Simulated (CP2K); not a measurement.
**H3PO (phosphinous acid): AM1**

Aim: the energy difference between two shapes of H3PO (phosphinous acid) at AM1, from 2 runs. 

Program for the calculation: CP2K 2026.2.

3 further runs of the same task are left out: 2 that didn't finish, 1 set aside as unsound or not needed.

## 1. The structure to begin with

The species is H3PO (5 atoms), meant as a singlet with charge 0. As SMILES, `OP`. Geometry: relaxed at GFN2-xTB. This is one conformer, not always the lowest.

Bond lengths: O1–P2 1.645 Å, O1–H3 0.958 Å, P2–H4 1.403 Å, P2–H5 1.403 Å. Angles: O1–P2–H4 95.9°, O1–P2–H5 95.7°, P2–O1–H3 113.3°, H4–P2–H5 91.5°.

## 2. Energy and gradient at AM1

Contents of molecule.xyz:

```xyz
5

O      0.326920    -0.538490     0.764510
P      0.075570     0.235390    -0.665060
H      1.103530    -1.099890     0.760040
H     -1.287490    -0.081570    -0.762230
H     -0.218530     1.484560    -0.097260
```

Contents of job.inp:

```
&FORCE_EVAL
    METHOD QUICKSTEP
    &DFT
        # Quickstep
        &QS
            METHOD AM1
            EPS_DEFAULT 1.0E-10
            &SE
                &COULOMB
                    CUTOFF [angstrom] 50
                    RC_RANGE [angstrom] 0
                &END COULOMB
                &EXCHANGE
                    CUTOFF [angstrom] 50
                    RC_RANGE [angstrom] 0
                &END EXCHANGE
            &END SE
        &END QS
        &POISSON
            PERIODIC NONE
            POISSON_SOLVER ANALYTIC
        &END POISSON
        &SCF
            SCF_GUESS ATOMIC
            EPS_SCF 1.0E-07
            MAX_SCF 150
            &DIAGONALIZATION
                ALGORITHM STANDARD
            &END DIAGONALIZATION
            &MIXING
                METHOD DIRECT_P_MIXING
                ALPHA 0.4
            &END MIXING
        &END SCF
        &PRINT
            &MOMENTS
                PERIODIC F
                REFERENCE COM
                MAX_MOMENT 1
            &END MOMENTS
            &MO ON
                ENERGIES T
                OCCUPATION_NUMBERS T
                NDIGITS 6
                &EACH
                    QS_SCF 0
                &END EACH
                ADD_LAST NUMERIC
            &END MO
            &HIRSHFELD OFF
            &END HIRSHFELD
        &END PRINT
    &END DFT
    # atoms, cell and kinds
    &SUBSYS
        # vacuum box
        &CELL
            ABC 12.4 12.6 11.5
            PERIODIC NONE
        &END CELL
        &TOPOLOGY
            COORD_FILE_NAME molecule.xyz
            COORD_FILE_FORMAT XYZ
            &CENTER_COORDINATES
            &END CENTER_COORDINATES
        &END TOPOLOGY
    &END SUBSYS
    # extra output
    &PRINT
        &FORCES ON
        &END FORCES
    &END PRINT
&END FORCE_EVAL
&GLOBAL
    PROJECT job
    RUN_TYPE ENERGY_FORCE
    PRINT_LEVEL MEDIUM
&END GLOBAL
```

Run with:

```console
$ OMP_NUM_THREADS=1 cp2k.psmp -i job.inp > job.out 2>&1
```

Output (excerpt; [...] marks lines left out):

```text
CP2K| version string:                                       CP2K version 2026.2
[...]
 GLOBAL| Method name                                                        CP2K
[...]
 GLOBAL| Run type                                                   ENERGY_FORCE
[...]
                             - Atoms:                                          5
[...]
                             - Spherical basis functions:                     11
[...]
 Number of electrons:                                                         14
[...]
     1 P_Mix/Diag. 0.40E+00    0.0     0.94337953       -15.2355513621 -1.52E+01
[...]
    20 DIIS/Diag.  0.57E-07    0.0     0.00000009       -18.0013477518 -3.55E-15
  *** SCF run converged in    20 steps ***
  Core-core repulsion energy [eV]:                            489.04056400259753
  Core Hamiltonian energy [eV]:                              -787.98789008695076
  Two-electron integral energy [eV]:                         -381.78851505005008
  Electronic energy [eV]:                                    -978.88214761197582
  Total energy [eV]:                                         -489.84158360937818
  Atomic reference energy [eV]:                               487.36345321771591
  Heat of formation [kcal/mol]:                               -57.14704895836063
[...]
 SE_DIPOLE| Moment [Debye]         -0.00734906      -0.03505697       0.20492462
 SE_DIPOLE| Derivative [a.u.]       0.00000000       0.00000000       0.00000000
 ENERGY| Total FORCE_EVAL ( QS ) energy [hartree]            -18.001347751792355
 FORCES| Atomic forces [hartree/bohr]
 FORCES|   Atom     x               y               z               |f|
 FORCES|      1 -6.71463400E-03 -4.79742434E-04  1.29781915E-02   1.46201887E-02
 FORCES|      2 -1.57329663E-02  6.21060255E-03  1.03790944E-02   1.98449846E-02
 FORCES|      3 -8.69245727E-05  6.13621321E-03 -1.45264433E-02   1.57695347E-02
 FORCES|      4  1.56917264E-02  7.39722331E-04 -1.60064326E-03   1.57904885E-02
 FORCES|      5  6.84279841E-03 -1.26067957E-02 -7.23019928E-03   1.60633424E-02
 FORCES| Sum    -1.11022302E-16  1.49186219E-16  3.13984949E-16
 FORCES| Total atomic force                                       3.64923318E-16
[...]
```

Wall time 1.1 s (1 thread of Intel Xeon Platinum 8375C at 2.90GHz (Ice Lake), shared host); peak memory 0.18 GiB.

## 3. The distorted shape at the same level

Contents of molecule.xyz:

```xyz
5

O      0.346329    -0.551493     0.738532
P      0.134960     0.293818    -0.746734
H      1.207131    -1.080580     0.828396
H     -1.305606     0.111846    -0.827847
H     -0.348607     1.422531    -0.167869
```

Contents of mol.inp:

```
&GLOBAL
    PROJECT_NAME mol
    RUN_TYPE ENERGY_FORCE
    PRINT_LEVEL MEDIUM
&END

&FORCE_EVAL
    METHOD QUICKSTEP
    &DFT
        &QS
            METHOD AM1
            EPS_DEFAULT 1.0E-10
            &SE
                &COULOMB
                    CUTOFF [angstrom] 50
                    RC_RANGE [angstrom] 0
                &END
                &EXCHANGE
                    CUTOFF [angstrom] 50
                    RC_RANGE [angstrom] 0
                &END
            &END
        &END
        &POISSON
            PERIODIC NONE
            POISSON_SOLVER ANALYTIC
        &END
        &SCF
            SCF_GUESS ATOMIC
            EPS_SCF 1.0E-07
            MAX_SCF 150
            &DIAGONALIZATION
                ALGORITHM STANDARD
            &END
            &MIXING
                METHOD DIRECT_P_MIXING
                ALPHA 0.4
            &END
        &END
        &PRINT
            &MOMENTS
                PERIODIC F
                REFERENCE COM
                MAX_MOMENT 1
            &END
            &MO ON
                ENERGIES T
                OCCUPATION_NUMBERS T
                NDIGITS 6
                &EACH
                    QS_SCF 0
                &END
                ADD_LAST NUMERIC
            &END
            &HIRSHFELD OFF
            &END
        &END
    &END
    &SUBSYS
        &CELL
            ABC 12.5 12.5 11.7
            PERIODIC NONE
        &END
        &TOPOLOGY
            COORD_FILE_NAME molecule.xyz
            COORD_FILE_FORMAT XYZ
            &CENTER_COORDINATES
            &END
        &END
    &END
    &PRINT
        &FORCES ON
        &END
    &END
&END
```

Run with:

```console
$ OMP_NUM_THREADS=1 cp2k.psmp mol.inp > mol.out
```

Output (excerpt; [...] marks lines left out):

```text
CP2K| version string:                                       CP2K version 2026.2
[...]
 GLOBAL| Method name                                                        CP2K
[...]
 GLOBAL| Run type                                                   ENERGY_FORCE
[...]
                             - Atoms:                                          5
[...]
                             - Spherical basis functions:                     11
[...]
 Number of electrons:                                                         14
[...]
     1 P_Mix/Diag. 0.40E+00    0.0     0.93640536       -15.3082734205 -1.53E+01
[...]
    21 DIIS/Diag.  0.36E-07    0.0     0.00000008       -17.9833166246 -7.11E-15
  *** SCF run converged in    21 steps ***
  Core-core repulsion energy [eV]:                            475.75780191598352
  Core Hamiltonian energy [eV]:                              -786.80268758131626
  Two-electron integral energy [eV]:                         -356.61209204391264
  Electronic energy [eV]:                                    -965.10873360327264
  Total energy [eV]:                                         -489.35093168728912
  Atomic reference energy [eV]:                               487.36345321771591
  Heat of formation [kcal/mol]:                               -45.83234594375050
[...]
 SE_DIPOLE| Moment [Debye]         -0.05192009      -0.18391644       0.18951019
 SE_DIPOLE| Derivative [a.u.]       0.00000000       0.00000000       0.00000000
 ENERGY| Total FORCE_EVAL ( QS ) energy [hartree]            -17.983316624648086
 FORCES| Atomic forces [hartree/bohr]
 FORCES|   Atom     x               y               z               |f|
 FORCES|      1  1.58666072E-02  3.60800342E-04 -2.17336472E-02   2.69115369E-02
 FORCES|      2 -2.70013512E-02 -3.04453660E-02  4.69628973E-02   6.21410251E-02
 FORCES|      3 -3.48581443E-02  3.08889188E-02 -2.41996041E-02   5.24865351E-02
 FORCES|      4  3.16962718E-02 -1.17892225E-02 -4.60489034E-03   3.41298173E-02
 FORCES|      5  1.42966165E-02  1.09848693E-02  3.57524432E-03   1.83805051E-02
 FORCES| Sum    -5.55111512E-17  2.42861287E-16 -9.02056208E-17
 FORCES| Total atomic force                                       2.64953102E-16
[...]
```

It took 1.2 s on 1 thread of Intel Xeon Platinum 8375C at 2.90GHz (Ice Lake), shared host; peak memory 0.18 GiB.

## 4. Summary of results

At AM1:

| quantity | value |
| --- | --- |
| first shape: total energy | -18.00135 Eh |
| first shape: dipole moment | 0.21 D |
| first shape: HOMO energy | -10.20 eV |
| first shape: heat of formation at this unrelaxed shape | -57.1 kcal/mol |
| first shape: largest force on an atom | 1.020 eV/Å |
| distorted shape: total energy | -17.98332 Eh |
| distorted shape: dipole moment | 0.27 D |
| distorted shape: HOMO energy | -10.51 eV |
| distorted shape: heat of formation at this unrelaxed shape | -45.8 kcal/mol |
| distorted shape: largest force on an atom | 3.195 eV/Å |
| energy change with the atoms displaced | 0.491 eV |

What this shows: With the atoms displaced the energy rises by 0.49 eV (47.3 kJ/mol). The first shape isn't relaxed at this level, so the change isn't measured from a minimum. The largest force (first shape) is 1.02 eV/Å: the shape isn't a stationary point for this species at this level.
